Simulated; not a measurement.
**How the surface energy of the (0001) face of hcp Sc moves with the method**

No measured value is used here.

```
level (code)     value (J/m²)
---------------  ------------
LDA             1.45
PBE             1.26
PBEsol          1.39
r²SCAN          1.37
HSE06           1.34
```

Computed faces are unreconstructed. HSE06: exact exchange on metals is sensitive to the k mesh and can open a false gap. Values are at the level's own relaxed cell; HSE06 at the r²SCAN cell. The HSE06 slab has four atomic layers and the others six, so the small difference between HSE06 and r²SCAN may come partly from slab thickness. The program's density-functional and Hartree–Fock values are scalar-relativistic unless marked +SOC, with PAW data made under PBE.

The program is a quantum-chemistry and plane-wave code.
